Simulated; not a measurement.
**Worked example: correlation energy of Ga–N–AlH⁺, doublet**

Geometry: that of the Ga–N–AlH, singlet, kept fixed.

```xyz
4

Ga    0.0000    0.0000    2.5962
Al    0.0000    0.0000   -0.8948
N     0.0000    0.0000    0.7659
H     0.0000    0.0000   -2.4673
```

Basis cc-pVDZ. Only valence electrons are correlated (noble-gas cores and the filled d shells of p-block atoms frozen), which leaves 11 electrons in 44 orbitals. Prefix R: restricted or restricted open-shell reference. No spin–orbit coupling is included, and no scalar relativity.

Full CI isn't at hand for all of this; RCCSDT(Q) serves as the reference, and is uncertain by about the last step of the cluster series.

Runs differ by some tens of microhartree through their thresholds and, for an open shell, their frozen cores, so steps under 0.03 kcal/mol mean nothing.

```
    level  total energy (hartree)
      RHF            -2219.888419
     RMP2            -2220.144273
    RCCSD            -2220.154227
 RCCSD(T)            -2220.166763
   RCCSDT            -2220.167501
RCCSDT(Q)            -2220.168838
```

Problem. What is the correlation energy at RCCSDT(Q), and what share of it do RMP2 and RCCSDT recover?

Solution. E(corr) = -2220.168838 − (-2219.888419) = -0.280419 hartree = -7.631 eV. RMP2: -0.255854 / -0.280419 = 91.24 %. RCCSDT: -0.279082 / -0.280419 = 99.52 %.

Problem. By how many kcal/mol does RCCSD(T) miss RCCSDT(Q) (1 hartree = 627.509 kcal/mol), and which steps make up the rest?

Solution. -2220.166763 − (-2220.168838) = 0.002075 hartree = 1.30 kcal/mol. Steps: RCCSDT − RCCSD(T) = -0.46, RCCSDT(Q) − RCCSDT = -0.84 kcal/mol. Differences between like states or geometries often cancel part of this.

Timing: 83 timed runs behind this (inputs of 4 atoms) took 0.63 s to 2.5 min of wall time each (median 7.5 s), on one thread of Arm Neoverse V2. Among them: CCSD(T)/cc-pVDZ (7 runs), 1.3 to 77 s each; CCSDT(Q)/cc-pVDZ (7 runs), 14 s to 2.5 min each. Launch command: `dft run in.yaml --threads 1 --pin off --events-out ev --progress --plain --max-ram 2393MiB`. The times give a sense of scale, and aren't a controlled comparison. The hosts were shared, and the program was a development build.
